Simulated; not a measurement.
# AlH4NO: vertical energies of changing the electron count

Wanted for AlH4NO: vertical energies of changing the electron count. SMILES: [NH2][AlH][OH].

All numbers are computed with an electronic-structure code through its Python package. Level of theory: CCSD(T)/def2-SVPD.

### 1 The structure

Bond lengths: N1–Al2 1.860 Å, Al2–O3 1.815 Å, N1–H4 0.985 Å, N1–H5 1.092 Å, Al2–H6 1.609 Å, O3–H7 1.030 Å. Angles: N1–Al2–O3 117.9°, N1–Al2–H6 121.1°, O3–Al2–H6 121.0°, Al2–N1–H4 108.4°, Al2–N1–H5 107.9°, H4–N1–H5 105.4°, Al2–O3–H7 105.4°.

The script holds or builds the structure itself.

### 2 The script

ip_alh4no.py reads:

```python
# -*- coding: utf-8 -*-
import dft


def energy(molecule, charge=0, unpaired=0):
    calc = (
        molecule.calculation()
        .basis(gaussian='def2-SVPD')
        .correlation('CCSD(T)')
    )
    if charge:
        calc = calc.charge(charge)
    if unpaired:
        calc = calc.spin('collinear', total=unpaired)
    report = calc.run(threads=1, backend='cpu').report
    if report['published_state_doubts']:
        print('  doubts:', report['published_state_doubts'])
    return report['free_energy_ev']

GEOMETRY = '''
N    -0.96760    0.35920   -0.89480
Al    0.27540    0.08030    0.46010
O     1.30900   -1.40870    0.37080
H    -1.62560   -0.37360   -0.86990
H    -1.53070    1.26340   -0.65390
H     0.43680    1.13100    1.66780
H     2.16390   -1.11960   -0.12590
'''


def main():
    geometry = dft.Crystal.molecule()
    for line in GEOMETRY.strip().splitlines():
        symbol, *xyz = line.split()
        geometry = geometry.atom(symbol, [float(v) for v in xyz])

    parent = energy(geometry, 0, 0)
    cation = energy(geometry, 1, 1)
    print(f'E(N)   = {parent:.5f} eV')
    print(f'E(N-1) = {cation:.5f} eV  (1 unpaired)')
    print(f'vertical ionisation energy {cation - parent:.3f} eV')


if __name__ == '__main__':
    main()
```

### 3 The calls as engine input

The engine receives this input (first run):

```yaml
crystal:
  periodic: [false, false, false]
  atoms:
    - { symbol: "N", position_ang: [-0.9676, 0.3592, -0.8948] }
    - { symbol: Al, position_ang: [0.2754, 0.0803, 0.4601] }
    - { symbol: O, position_ang: [1.309, -1.4087, 0.3708] }
    - { symbol: H, position_ang: [-1.6256, -0.3736, -0.8699] }
    - { symbol: H, position_ang: [-1.5307, 1.2634, -0.6539] }
    - { symbol: H, position_ang: [0.4368, 1.131, 1.6678] }
    - { symbol: H, position_ang: [2.1639, -1.1196, -0.1259] }
basis:
  gaussian:
    orbitals: def2-SVPD
correlation:
  method: ccsd_t
```

### 4 The run

Run with:

```sh
> python ip_alh4no.py
```

Log:

```text
E(N)   = -10175.65042 eV
E(N-1) = -10165.53740 eV  (1 unpaired)
vertical ionisation energy 10.113 eV
```

Run time: 53 s. Hardware: 1 thread of Arm Neoverse V1, shared host; peak memory 0.78 GiB.

### 5 Inputs of later runs

The engine's inputs for the other runs:

Run 2, against run 1:

```diff
@@ -13,0 +14,4 @@
+magnetization:
+  spin_polarized: true
+  initial_magnetization: 1.0
+total_charge: 1.0
```

### 6 The engine's runs

The 2 runs, in the order started:

| run | system | unpaired or total moment | energy (eV) | <S²> | iterations in all | CPU time (s) |
| --- | --- | --- | --- | --- | --- | --- |
| 1 | AlH4NO | not set | -10175.6504 | 0.00 | 17 | 6.6 |
| 2 | AlH4NO, charge +1 | 1 | -10165.5374 | 0.76 | 464 | 46 |

Totals carry meaning only in balanced differences at one level of theory.

### 7 Outcome

| quantity | value |
| --- | --- |
| vertical ionisation energy | 10.113 eV |
| runs compared | 2 |

The ionisation energy is a difference of two total energies at the neutral geometry. At this unrelaxed geometry removing an electron costs 10.11 eV. The geometry is a force-field or estimated start, not a minimum of this method, and the basis set is short of its limit. All parts are taken at fixed geometry, without zero-point energy. At an unrelaxed start these energies can be a whole eV from those at the minimum, and a small affinity can change sign.
